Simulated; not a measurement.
Basis-set extrapolation for C$_{2}$H$_{2}$O$_{3}$S, SMILES `C#CS(=O)(=O)O` (PBE0-D4/def2-TZVP geometry, frozen core, the Gaussian-basis code of the program). Multiplicity 1, RHF reference.

|  | def2-TZVPP | def2-QZVPP |
| --- | --- | --- |
| HF | -699.048574 | -699.076201 |
| MP2 correlation | -1.194800 | -1.290402 |
| CCSD(T) correlation | -1.252044 | not run |

Energies in hartree. Use E(X) = E(∞) + A·exp(−7.88·√X) for Hartree–Fock and E(X) = E(∞) + B·X^(−2.97) for correlation, with X = 3 and 4, and add CCSD(T) minus MP2 of the smaller set to the MP2 limit.

Q: What is the CCSD(T) energy at the basis-set limit?

A: HF limit: -699.076201 + (-0.027627) × 0.13774 = -699.08001. MP2 limit: -1.290402 + (-0.095602) × 0.74074 = -1.36122. Higher-order term: -1.252044 − (-1.194800) = -0.05724. Total: -700.49847 hartree, 5.38 eV below CCSD(T)/def2-TZVPP.

Wall times of runs on this molecule (8 atoms): PBE0-D4/def2-TZVPP single point, 2.3 s; CCSD(T)/def2-TZVPP single point, 2 min. They ran on 4 threads of Arm Neoverse V1. The hosts were shared with other jobs. The program was a development build.
